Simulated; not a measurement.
# C2F4, C2HF3, C2H2F2 and more: relaxing the atoms, part 2 of 2

The task, for C2F4, C2HF3, C2H2F2 and more: 15 runs in a chain (relaxing the atoms).

DFT B3LYP, Gaussian basis def2-TZVPP, and further levels as typed in the inputs. Earlier steps stand in the parts before.

**9. Relaxing the atoms: C2H3F**

File input.yaml:

```yaml
relax:
  f_tol: 0.001
  max_steps: 200
crystal:
  periodic: [false, false, false]
  atoms:
    - { symbol: C, position_ang: [-0.711224, -0.023948, 0.048646] }
    - { symbol: C, position_ang: [0.59207, 0.037076, -0.095195] }
    - { symbol: F, position_ang: [1.498133, -0.53444, 0.761756] }
    - { symbol: H, position_ang: [-1.114266, -0.572793, 0.875326] }
    - { symbol: H, position_ang: [-1.404896, 0.464606, -0.635307] }
    - { symbol: H, position_ang: [1.125775, 0.642964, -0.888663] }
magnetization:
  spin_polarized: true
  initial_magnetization: 1
total_charge: 1
basis:
  gaussian: { orbitals: def2-TZVPP }
hamiltonian:
  xc: { name: B3LYP }
```

Launch:

```sh
dft run input.yaml --threads 4 --pin off --max-ram 12288MiB --backend cpu --events-out ev --progress --plain --runs-dir out
```

What it wrote, cut to the lines that bear on the results:

```text
Warning: RAYON_NUM_THREADS=4 ignored (pool sized by the plan → 4); use --threads N
[...]
Functional definition: B3LYP
[...]
693 factors; their error is unknown
[...]
mean field -4830.42232819 eV, -177.5147463833 hartree, gradient 4.2e-5 eV, S^2 0.752441; 0 other end points of the search recorded, 0 dependent functions left out
[...]
reference -4830.42251369 eV, -177.5147532000 hartree; 12, 11 occupied and 123, 124 virtual orbitals, 693 factors
[...]
Atom 1 at     0.659694     0.074060    -0.100241 Å, force     0.000027     0.000010    -0.000017 eV/Å
Atom 2 at     1.430202    -0.509512     0.725198 Å, force    -0.000036     0.000002    -0.000003 eV/Å
Atom 3 at    -1.137279    -0.606534     0.897177 Å, force    -0.000006    -0.000036     0.000002 eV/Å
Atom 4 at    -1.393204     0.463017    -0.630582 Å, force    -0.000004     0.000025    -0.000068 eV/Å
Atom 5 at     1.158028     0.625011    -0.895315 Å, force     0.000003     0.000004    -0.000025 eV/Å
Dipole moment:    -0.511729     0.246886    -0.346815 e Å
```

It took 18 s on 4 threads of Arm Neoverse N1, shared host; peak memory 0.22 GiB.

Relaxation path:

```
step  energy from step 1 (eV)  largest force component (eV/Å)
   1                   0.0000                          8.0276
   2                  -0.3878                          3.1612
   3                  -0.4798                          0.8357
   4                  -0.5077                          0.3639
   5                  -0.5131                          0.0475
   6                  -0.5131                          0.0096
   7                  -0.5131                          0.0023
   8                  -0.5131                          0.0001
```

Step 1 is the start.

Before: Bond lengths: C1–C2 1.313 Å, C2–F3 1.372 Å, C1–H4 1.071 Å, C1–H5 1.090 Å, C2–H6 1.132 Å. Angles: C1–C2–F3 124.6°, C1–C2–H6 124.7°, F3–C2–H6 110.5°, C2–C1–H4 118.8°, C2–C1–H5 122.8°, H4–C1–H5 118.3°.

After: Bond lengths: C1–C2 1.406 Å, C2–F3 1.271 Å, C1–H4 1.085 Å, C1–H5 1.084 Å, C2–H6 1.088 Å. Angles: C1–C2–F3 119.1°, C1–C2–H6 125.5°, F3–C2–H6 115.4°, C2–C1–H4 120.2°, C2–C1–H5 119.4°, H4–C1–H5 120.4°.

**10. Relaxing the atoms: CF3, charge +0**

File input.yaml:

```yaml
relax:
  f_tol: 0.001
  max_steps: 200
crystal:
  periodic: [false, false, false]
  atoms:
    - { symbol: C, position_ang: [0.0, 0.0, 0.35] }
    - { symbol: F, position_ang: [1.28, 0.0, 0.0] }
    - { symbol: F, position_ang: [-0.64, 1.108513, 0.0] }
    - { symbol: F, position_ang: [-0.64, -1.108513, 0.0] }
magnetization:
  spin_polarized: true
  initial_magnetization: 1
basis:
  gaussian: { orbitals: def2-TZVPP }
hamiltonian:
  xc: { name: B3LYP }
```

Launch:

```sh
dft run input.yaml --threads 4 --pin off --max-ram 12288MiB --backend cpu --events-out ev --progress --plain --runs-dir out
```

What it wrote, cut to the lines that bear on the results:

```text
Warning: RAYON_NUM_THREADS=4 ignored (pool sized by the plan → 4); use --threads N
[...]
Functional definition: B3LYP
[...]
648 factors; their error is unknown
[...]
mean field -9189.69763632 eV, -337.7151591339 hartree, gradient 2.5e-5 eV, S^2 0.751746; 0 other end points of the search recorded, 0 dependent functions left out
[...]
reference -9189.69777800 eV, -337.7151643405 hartree; 17, 16 occupied and 107, 108 virtual orbitals, 648 factors
[...]
Total energy: -9189.73808335 eV, -337.7166455350 hartree
Atom 0 at    -0.000001     0.000000     0.385447 Å, force    -0.000001    -0.000000    -0.000000 eV/Å
Atom 1 at     1.260049    -0.000000    -0.011816 Å, force     0.000000     0.000000    -0.000000 eV/Å
Atom 2 at    -0.630024     1.091235    -0.011815 Å, force     0.000000     0.000000     0.000000 eV/Å
Atom 3 at    -0.630024    -1.091235    -0.011815 Å, force     0.000000    -0.000000     0.000000 eV/Å
Dipole moment:    -0.000001     0.000000     0.054224 e Å
```

Run time: 15 s. Hardware: 4 threads of Arm Neoverse N1, shared host; peak memory 0.22 GiB.

Relaxation path:

```
step  energy from step 1 (eV)  largest force component (eV/Å)
   1                   0.0000                          0.9973
   2                  -0.0291                          0.8513
   3                  -0.0396                          0.1854
   4                  -0.0402                          0.0435
   5                  -0.0403                          0.0071
   6                  -0.0403                          0.0012
   7                  -0.0403                          0.0000
```

Step 1 is the start.

Before: Bond lengths: C1–F2 1.327 Å, C1–F3 1.327 Å, C1–F4 1.327 Å. Angles: F2–C1–F3 113.3°, F2–C1–F4 113.3°, F3–C1–F4 113.3°.

After: Bond lengths: C1–F2 1.321 Å, C1–F3 1.321 Å, C1–F4 1.321 Å. Angles: F2–C1–F3 111.4°, F2–C1–F4 111.4°, F3–C1–F4 111.4°.

**11. Relaxing the atoms: B3LYP, Gaussian basis def2-TZVPP, charge +1**

File input.yaml:

```yaml
relax:
  f_tol: 0.001
  max_steps: 200
crystal:
  periodic: [false, false, false]
  atoms:
    - { symbol: C, position_ang: [0.0, 0.0, 0.02] }
    - { symbol: F, position_ang: [1.28, 0.0, 0.0] }
    - { symbol: F, position_ang: [-0.64, 1.108513, 0.0] }
    - { symbol: F, position_ang: [-0.64, -1.108513, 0.0] }
total_charge: 1
basis:
  gaussian: { orbitals: def2-TZVPP }
hamiltonian:
  xc: { name: B3LYP }
```

Launch:

```sh
dft run input.yaml --threads 4 --pin off --max-ram 12288MiB --backend cpu --events-out ev --progress --plain --runs-dir out
```

What it wrote, cut to the lines that bear on the results:

```text
Warning: RAYON_NUM_THREADS=4 ignored (pool sized by the plan → 4); use --threads N
[...]
Functional definition: B3LYP
[...]
648 factors; their error is unknown
[...]
mean field -9180.41195808 eV, -337.3739167526 hartree, gradient 2.2e-5 eV, S^2 0.000000; 0 other end points of the search recorded, 0 dependent functions left out
[...]
reference -9180.41209628 eV, -337.3739218316 hartree; 16, 16 occupied and 108, 108 virtual orbitals, 648 factors
[...]
Total energy: -9180.62110684 eV, -337.3816028278 hartree
Atom 0 at    -0.000000     0.000000     0.005000 Å, force    -0.000017    -0.000000     0.000007 eV/Å
Atom 1 at     1.235718     0.000000     0.005000 Å, force     0.000013    -0.000000    -0.000002 eV/Å
Atom 2 at    -0.617859     1.070163     0.005000 Å, force     0.000002     0.000000    -0.000002 eV/Å
Atom 3 at    -0.617859    -1.070163     0.005000 Å, force     0.000002    -0.000000    -0.000002 eV/Å
Dipole moment:    -0.000000    -0.000000    -0.000000 e Å
```

It took 9.5 s on 4 threads of Arm Neoverse N1, shared host; peak memory 0.18 GiB.

Relaxation path:

| step | energy from step 1 (eV) | largest force component (eV/Å) |
| --- | --- | --- |
| 1 | 0.0000 | 2.9166 |
| 2 | 0.2845 | 4.8200 |
| 3 | -0.1815 | 1.1093 |
| 4 | -0.2084 | 0.1275 |
| 5 | -0.2090 | 0.0159 |
| 6 | -0.2090 | 0.0012 |
| 7 | -0.2090 | 0.0000 |

Step 1 is the start. Step 2 was tried and not accepted.

Before: Bond lengths: C1–F2 1.280 Å, C1–F3 1.280 Å, C1–F4 1.280 Å. Angles: F2–C1–F3 120.0°, F2–C1–F4 120.0°, F3–C1–F4 120.0°.

After: Bond lengths: C1–F2 1.236 Å, C1–F3 1.236 Å, C1–F4 1.236 Å. Angles: F2–C1–F3 120.0°, F2–C1–F4 120.0°, F3–C1–F4 120.0°.

**12. Relaxing the atoms: CHF2, unrestricted B3LYP, Gaussian basis def2-TZVPP, charge +0**

File input.yaml:

```yaml
relax:
  f_tol: 0.001
  max_steps: 200
crystal:
  periodic: [false, false, false]
  atoms:
    - { symbol: C, position_ang: [0.0, 0.0, 0.3] }
    - { symbol: F, position_ang: [1.28, 0.0, 0.0] }
    - { symbol: F, position_ang: [-0.64, 1.108513, 0.0] }
    - { symbol: H, position_ang: [-0.64, -1.108513, 0.0] }
magnetization:
  spin_polarized: true
  initial_magnetization: 1
basis:
  gaussian: { orbitals: def2-TZVPP }
hamiltonian:
  xc: { name: B3LYP }
```

Launch:

```sh
dft run input.yaml --threads 4 --pin off --max-ram 12288MiB --backend cpu --events-out ev --progress --plain --runs-dir out
```

What it wrote, cut to the lines that bear on the results:

```text
Warning: RAYON_NUM_THREADS=4 ignored (pool sized by the plan → 4); use --threads N
[...]
Functional definition: B3LYP
[...]
551 factors; their error is unknown
[...]
mean field -6487.29707266 eV, -238.4037701724 hartree, gradient 4.0e-5 eV, S^2 0.752271; 0 other end points of the search recorded, 0 dependent functions left out
[...]
reference -6487.29723792 eV, -238.4037762457 hartree; 13, 12 occupied and 94, 95 virtual orbitals, 551 factors
[...]
Total energy: -6487.90239820 eV, -238.4260154757 hartree
Atom 0 at    -0.037026    -0.064132     0.322070 Å, force    -0.000037    -0.000064    -0.000055 eV/Å
Atom 1 at     1.248041    -0.033041    -0.016591 Å, force     0.000020     0.000021     0.000009 eV/Å
Atom 2 at    -0.652635     1.064315    -0.016591 Å, force     0.000008     0.000028     0.000009 eV/Å
Atom 3 at    -0.558380    -0.967142     0.011111 Å, force     0.000009     0.000015     0.000036 eV/Å
Dipole moment:    -0.141158    -0.244492    -0.026058 e Å
```

It took 13 s on 4 threads of Arm Neoverse N1, shared host; peak memory 0.17 GiB.

The steps of the relaxation:

| step | E - E(step 1) (eV) | largest force component (eV/Å) |
| --- | --- | --- |
| 1 | 0.0000 | 3.9653 |
| 2 | -0.4477 | 1.9687 |
| 3 | -0.5908 | 0.5267 |
| 4 | -0.6044 | 0.1405 |
| 5 | -0.6051 | 0.0271 |
| 6 | -0.6052 | 0.0046 |
| 7 | -0.6051 | 0.0539 |
| 8 | -0.6052 | 0.0013 |
| 9 | -0.6052 | 0.0001 |

Step 1 is the start. Step 7 was tried and not accepted.

Before: Bond lengths: C1–F2 1.315 Å, C1–F3 1.315 Å. Angles: F2–C1–F3 115.0°.

After: Bond lengths: C1–F2 1.329 Å, C1–F3 1.329 Å, C1–H4 1.088 Å. Angles: F2–C1–F3 111.3°, F2–C1–H4 114.2°, F3–C1–H4 114.2°.

**13. Relaxing the atoms: B3LYP, Gaussian basis def2-TZVPP, charge +1**

File input.yaml:

```yaml
relax:
  f_tol: 0.001
  max_steps: 200
crystal:
  periodic: [false, false, false]
  atoms:
    - { symbol: C, position_ang: [0.0, 0.0, 0.02] }
    - { symbol: F, position_ang: [1.28, 0.0, 0.0] }
    - { symbol: F, position_ang: [-0.64, 1.108513, 0.0] }
    - { symbol: H, position_ang: [-0.64, -1.108513, 0.0] }
total_charge: 1
basis:
  gaussian: { orbitals: def2-TZVPP }
hamiltonian:
  xc: { name: B3LYP }
```

Launch:

```sh
dft run input.yaml --threads 4 --pin off --max-ram 12288MiB --backend cpu --events-out ev --progress --plain --runs-dir out
```

What it wrote, cut to the lines that bear on the results:

```text
Warning: RAYON_NUM_THREADS=4 ignored (pool sized by the plan → 4); use --threads N
[...]
Functional definition: B3LYP
[...]
551 factors; their error is unknown
[...]
mean field -6478.54599780 eV, -238.0821741028 hartree, gradient 4.9e-6 eV, S^2 0.000000; 0 other end points of the search recorded, 0 dependent functions left out
[...]
reference -6478.54614662 eV, -238.0821795722 hartree; 12, 12 occupied and 95, 95 virtual orbitals, 551 factors
[...]
Total energy: -6479.11220534 eV, -238.1029818464 hartree
Atom 0 at    -0.021643    -0.037486     0.004839 Å, force     0.000043     0.000074     0.000115 eV/Å
Atom 1 at     1.211482    -0.016809     0.007139 Å, force     0.000379    -0.000217    -0.000036 eV/Å
Atom 2 at    -0.620298     1.040770     0.007139 Å, force    -0.000377     0.000220    -0.000036 eV/Å
Atom 3 at    -0.569542    -0.986475     0.000883 Å, force    -0.000044    -0.000076    -0.000042 eV/Å
Dipole moment:    -0.265882    -0.460521    -0.001926 e Å
```

Run time: 7.3 s. Hardware: 4 threads of Arm Neoverse N1, shared host; peak memory 0.15 GiB.

The steps of the relaxation:

| step | energy from step 1 (eV) | largest force component (eV/Å) |
| --- | --- | --- |
| 1 | 0.0000 | 3.2095 |
| 2 | -0.1496 | 3.8959 |
| 3 | -0.3741 | 4.3755 |
| 4 | -0.5607 | 0.5808 |
| 5 | -0.5656 | 0.0889 |
| 6 | -0.5660 | 0.0381 |
| 7 | -0.5661 | 0.0004 |

Step 1 is the start.

Before: Bond lengths: C1–F2 1.280 Å, C1–F3 1.280 Å, C1–H4 1.280 Å. Angles: F2–C1–F3 120.0°, F2–C1–H4 120.0°, F3–C1–H4 120.0°.

After: Bond lengths: C1–F2 1.233 Å, C1–F3 1.233 Å, C1–H4 1.096 Å. Angles: F2–C1–F3 118.1°, F2–C1–H4 121.0°, F3–C1–H4 121.0°.

**14. Relaxing the atoms: CH2F, unrestricted B3LYP, Gaussian basis def2-TZVPP, charge +0**

File input.yaml:

```yaml
relax:
  f_tol: 0.001
  max_steps: 200
crystal:
  periodic: [false, false, false]
  atoms:
    - { symbol: C, position_ang: [0.0, 0.0, 0.15] }
    - { symbol: F, position_ang: [1.28, 0.0, 0.0] }
    - { symbol: H, position_ang: [-0.64, 1.108513, 0.0] }
    - { symbol: H, position_ang: [-0.64, -1.108513, 0.0] }
magnetization:
  spin_polarized: true
  initial_magnetization: 1
basis:
  gaussian: { orbitals: def2-TZVPP }
hamiltonian:
  xc: { name: B3LYP }
```

Launch:

```sh
dft run input.yaml --threads 4 --pin off --max-ram 12288MiB --backend cpu --events-out ev --progress --plain --runs-dir out
```

What it wrote, cut to the lines that bear on the results:

```text
Warning: RAYON_NUM_THREADS=4 ignored (pool sized by the plan → 4); use --threads N
[...]
Functional definition: B3LYP
[...]
454 factors; their error is unknown
[...]
mean field -3785.00881340 eV, -139.0965083213 hartree, gradient 3.2e-5 eV, S^2 0.755097; 0 other end points of the search recorded, 0 dependent functions left out
[...]
reference -3785.00899811 eV, -139.0965151095 hartree; 9, 8 occupied and 81, 82 virtual orbitals, 454 factors
[...]
Total energy: -3786.10606487 eV, -139.1368315691 hartree
Atom 0 at    -0.093471    -0.000000     0.151767 Å, force    -0.000574    -0.000000    -0.000467 eV/Å
Atom 1 at     1.235658    -0.000000    -0.018001 Å, force    -0.000675    -0.000000     0.000087 eV/Å
Atom 2 at    -0.571094     0.957379     0.008117 Å, force     0.000624    -0.000423     0.000190 eV/Å
Atom 3 at    -0.571094    -0.957379     0.008117 Å, force     0.000624     0.000423     0.000190 eV/Å
Dipole moment:    -0.273447     0.000000    -0.043039 e Å
```

It took 8 s on 4 threads of Arm Neoverse N1, shared host; peak memory 0.13 GiB.

Step by step:

| step | E - E(step 1) (eV) | largest force component (eV/Å) |
| --- | --- | --- |
| 1 | 0.0000 | 5.9108 |
| 2 | -0.9629 | 2.4426 |
| 3 | -1.0832 | 0.5335 |
| 4 | -1.0956 | 0.0871 |
| 5 | -1.0801 | 0.7750 |
| 6 | -1.0969 | 0.0677 |
| 7 | -1.0971 | 0.0184 |
| 8 | -1.0971 | 0.0007 |

Step 1 is the start. Step 5 was tried and not accepted.

Before: Bond lengths: C1–F2 1.289 Å.

After: Bond lengths: C1–F2 1.340 Å, C1–H3 1.080 Å, C1–H4 1.080 Å. Angles: F2–C1–H3 115.0°, F2–C1–H4 115.0°, H3–C1–H4 125.0°.

**15. Relaxing the atoms: B3LYP, Gaussian basis def2-TZVPP, charge +1**

File input.yaml:

```yaml
relax:
  f_tol: 0.001
  max_steps: 200
crystal:
  periodic: [false, false, false]
  atoms:
    - { symbol: C, position_ang: [0.0, 0.0, 0.02] }
    - { symbol: F, position_ang: [1.28, 0.0, 0.0] }
    - { symbol: H, position_ang: [-0.64, 1.108513, 0.0] }
    - { symbol: H, position_ang: [-0.64, -1.108513, 0.0] }
total_charge: 1
basis:
  gaussian: { orbitals: def2-TZVPP }
hamiltonian:
  xc: { name: B3LYP }
```

Launch:

```sh
dft run input.yaml --threads 4 --pin off --max-ram 12288MiB --backend cpu --events-out ev --progress --plain --runs-dir out
```

What it wrote, cut to the lines that bear on the results:

```text
Warning: RAYON_NUM_THREADS=4 ignored (pool sized by the plan → 4); use --threads N
[...]
Functional definition: B3LYP
[...]
454 factors; their error is unknown
[...]
mean field -3776.07861377 eV, -138.7683295380 hartree, gradient 8.6e-6 eV, S^2 0.000000; 0 other end points of the search recorded, 0 dependent functions left out
[...]
reference -3776.07877590 eV, -138.7683354960 hartree; 8, 8 occupied and 82, 82 virtual orbitals, 454 factors
[...]
Total energy: -3777.00300494 eV, -138.8023002871 hartree
Atom 0 at    -0.058534    -0.000000     0.005048 Å, force     0.000137    -0.000000     0.000002 eV/Å
Atom 1 at     1.172770    -0.000000     0.004045 Å, force    -0.000051    -0.000000    -0.000001 eV/Å
Atom 2 at    -0.557118     0.974815     0.005454 Å, force    -0.000043    -0.000003    -0.000001 eV/Å
Atom 3 at    -0.557118    -0.974815     0.005454 Å, force    -0.000043     0.000003    -0.000001 eV/Å
Dipole moment:    -0.655820     0.000000     0.000534 e Å
```

Wall time 5.8 s (4 threads of Arm Neoverse N1, shared host); peak memory 0.12 GiB.

Step by step:

```
step  energy from step 1 (eV)  largest force component (eV/Å)
   1                   0.0000                          3.2441
   2                  -0.7716                          1.8709
   3                  -0.7741                          1.9271
   4                  -0.9073                          0.8135
   5                  -0.9124                          0.6489
   6                  -0.9242                          0.0799
   7                  -0.9242                          0.0080
   8                  -0.9242                          0.0001
```

Step 1 is the start.

Before: Bond lengths: C1–F2 1.280 Å, C1–H3 1.280 Å, C1–H4 1.280 Å. Angles: F2–C1–H3 120.0°, F2–C1–H4 120.0°, H3–C1–H4 120.0°.

After: Bond lengths: C1–F2 1.231 Å, C1–H3 1.095 Å, C1–H4 1.095 Å. Angles: F2–C1–H3 117.1°, F2–C1–H4 117.1°, H3–C1–H4 125.8°.

**16. Relaxing the atoms: CF, unrestricted B3LYP, Gaussian basis def2-TZVPP, charge +0**

File input.yaml:

```yaml
relax:
  f_tol: 0.001
  max_steps: 200
crystal:
  periodic: [false, false, false]
  atoms:
    - { symbol: C, position_ang: [0.0, 0.0, -0.635] }
    - { symbol: F, position_ang: [0.0, 0.0, 0.635] }
magnetization:
  spin_polarized: true
  initial_magnetization: 1
basis:
  gaussian: { orbitals: def2-TZVPP }
hamiltonian:
  xc: { name: B3LYP }
```

Launch:

```sh
dft run input.yaml --threads 4 --pin off --max-ram 12288MiB --backend cpu --events-out ev --progress --plain --runs-dir out
```

What it wrote, cut to the lines that bear on the results:

```text
Warning: RAYON_NUM_THREADS=4 ignored (pool sized by the plan → 4); use --threads N
[...]
Functional definition: B3LYP
[...]
336 factors; their error is unknown
[...]
mean field -3750.89036351 eV, -137.8426784143 hartree, gradient 6.0e-5 eV, S^2 0.753689; 0 other end points of the search recorded, 0 dependent functions left out
[...]
reference -3750.89051278 eV, -137.8426838997 hartree; 8, 7 occupied and 54, 55 virtual orbitals, 336 factors
[...]
reference -3750.89120389 eV, -137.8427092976 hartree; 8, 7 occupied and 54, 55 virtual orbitals, 336 factors
Total energy: -3750.89120389 eV, -137.8427092976 hartree
Atom 0 at     0.000000     0.000000    -0.637734 Å, force    -0.000000     0.000000    -0.000012 eV/Å
Atom 1 at    -0.000000    -0.000000     0.637734 Å, force    -0.000000    -0.000000     0.000012 eV/Å
Dipole moment:    -0.000000     0.000000     0.156307 e Å
```

It took 2.2 s on 4 threads of Arm Neoverse N1, shared host; peak memory 0.098 GiB.

Step by step:

| step | E - E(step 1) (eV) | largest force component (eV/Å) |
| --- | --- | --- |
| 1 | 0.0000 | 0.2544 |
| 2 | -0.0005 | 0.1180 |
| 3 | -0.0007 | 0.0018 |
| 4 | -0.0007 | 0.0000 |

Step 1 is the start.

Before: Bond lengths: C1–F2 1.270 Å.

After: Bond lengths: C1–F2 1.275 Å.

**17. The runs side by side**

This closing draws on all 2 parts.

| step | system | level | energy (eV) | charge | 2S+1 typed | ⟨S²⟩ | dipole (D) | bond (Å) | time |
| --- | --- | --- | --- | --- | --- | --- | --- | --- | --- |
| 2 | C2F4 | B3LYP, Gaussian basis def2-TZVPP | -12945.254 | 0 | 1 | 0.00 | 0.00 | n/a | 25 s |
| 3 | C2HF3 | B3LYP, Gaussian basis def2-TZVPP | -10243.896 | 0 | 1 | 0.00 | 1.27 | n/a | 24 s |
| 4 | C2H2F2 | B3LYP, Gaussian basis def2-TZVPP | -7542.798 | 0 | 1 | 0.00 | 1.25 | n/a | 14 s |
| 5 | C2H3F | B3LYP, Gaussian basis def2-TZVPP | -4841.097 | 0 | 1 | 0.00 | 1.41 | n/a | 10 s |
| 6 | C2F4 | unrestricted B3LYP, Gaussian basis def2-TZVPP | -12935.454 | 1 | 2 | 0.75 | n/a | n/a | 43 s |
| 7 | C2HF3 | unrestricted B3LYP, Gaussian basis def2-TZVPP | -10234.034 | 1 | 2 | 0.75 | n/a | n/a | 41 s |
| 8 | C2H2F2 | unrestricted B3LYP, Gaussian basis def2-TZVPP | -7532.683 | 1 | 2 | 0.75 | n/a | n/a | 23 s |
| 9 | C2H3F | unrestricted B3LYP, Gaussian basis def2-TZVPP | -4830.936 | 1 | 2 | 0.75 | n/a | n/a | 18 s |
| 10 | CF3 | unrestricted B3LYP, Gaussian basis def2-TZVPP | -9189.738 | 0 | 2 | 0.75 | 0.26 | n/a | 15 s |
| 11 | CF3 | B3LYP, Gaussian basis def2-TZVPP | -9180.621 | 1 | 1 | 0.00 | n/a | n/a | 9.5 s |
| 12 | CHF2 | unrestricted B3LYP, Gaussian basis def2-TZVPP | -6487.902 | 0 | 2 | 0.75 | 1.36 | n/a | 13 s |
| 13 | CHF2 | B3LYP, Gaussian basis def2-TZVPP | -6479.112 | 1 | 1 | 0.00 | n/a | n/a | 7.3 s |
| 14 | CH2F | unrestricted B3LYP, Gaussian basis def2-TZVPP | -3786.106 | 0 | 2 | 0.75 | 1.33 | n/a | 8 s |
| 15 | CH2F | B3LYP, Gaussian basis def2-TZVPP | -3777.003 | 1 | 1 | 0.00 | n/a | n/a | 5.8 s |
| 16 | CF | unrestricted B3LYP, Gaussian basis def2-TZVPP | -3750.891 | 0 | 2 | 0.75 | 0.75 | 1.275 | 2.2 s |

Totals of different systems or levels have different zeros; only balanced differences at one level mean anything.

**Reading.** The rows set the runs side by side; convergence of the settings was not tested in this session.
